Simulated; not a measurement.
Input (CCSD(T)/cc-pVQZ):

Input:
```yaml
crystal:
  periodic: [false, false, false]
  atoms:
    - {symbol: C, position_ang: [-1.18435373, 0.16935220, 0.19993842]}
    - {symbol: C, position_ang: [0.30797163, 0.19384436, 0.42277407]}
    - {symbol: F, position_ang: [0.96245726, -0.39075444, -0.66767914]}
    - {symbol: H, position_ang: [-1.54195153, -0.85550142, 0.09361523]}
    - {symbol: H, position_ang: [-1.69398739, 0.62584095, 1.05159404]}
    - {symbol: H, position_ang: [-1.44953683, 0.72679353, -0.69919608]}
    - {symbol: H, position_ang: [0.59445859, -0.37365740, 1.31119492]}
    - {symbol: H, position_ang: [0.68719436, 1.21413485, 0.51562919]}
basis:
  gaussian:
    orbitals: cc-pVQZ
magnetization: {spin_polarized: false}
correlation: {method: ccsd_t, electrons: outside_noble_gas}
```

Output:

```
Functional definition: HF
integrals: 3.17 GiB planned
1835 factors; integrals over basis functions are off by at most 1.2e-3 eV
1.80 GiB of device memory are held for the factors and their scratch space
mean field: 1.54 GiB planned
mean field evaluation 1: about -4846.0967 eV, gradient 2.9e1 eV
mean field evaluation 2: about -4846.0974 eV, gradient 2.9e1 eV
mean field evaluation 4: about -4848.0335 eV, gradient 3.2e0 eV
mean field evaluation 8: about -4848.0615 eV, gradient 1.4e-4 eV
mean field evaluation 16: about -4848.0610 eV, gradient 1.9e-1 eV
mean field -4848.06150954 eV, -178.1629743416 hartree, gradient 1.0e-6 eV, S^2 0.000000; 0 other end points of the search recorded, 0 dependent functions left out
3 core orbitals not correlated
reference -4848.06150954 eV, -178.1629743416 hartree; 10, 10 occupied and 302, 302 virtual orbitals, 1835 factors
second order -17.77931208 eV of doubles, -0.00000000 eV of singles
coupled cluster: 18.14 GiB planned
cycle   1  -17.90268348 eV  change   -1.2e-1 eV  update   7.7e-2
cycle   2  -18.27141568 eV  change   -3.7e-1 eV  update   2.2e-2
cycle   3  -18.35316640 eV  change   -8.2e-2 eV  update   1.0e-2
cycle   4  -18.34638804 eV  change    6.8e-3 eV  update   1.9e-3
cycle   5  -18.34603251 eV  change    3.6e-4 eV  update   7.4e-4
cycle   6  -18.34651336 eV  change   -4.8e-4 eV  update   2.0e-4
cycle   7  -18.34648201 eV  change    3.1e-5 eV  update   6.8e-5
cycle   8  -18.34644314 eV  change    3.9e-5 eV  update   2.1e-5
cycle   9  -18.34644351 eV  change   -3.7e-7 eV  update   8.1e-6
perturbative correction -0.63639026 eV, -0.0233869108 hartree
Total energy: -4867.04434331 eV, -178.8605806156 hartree
```
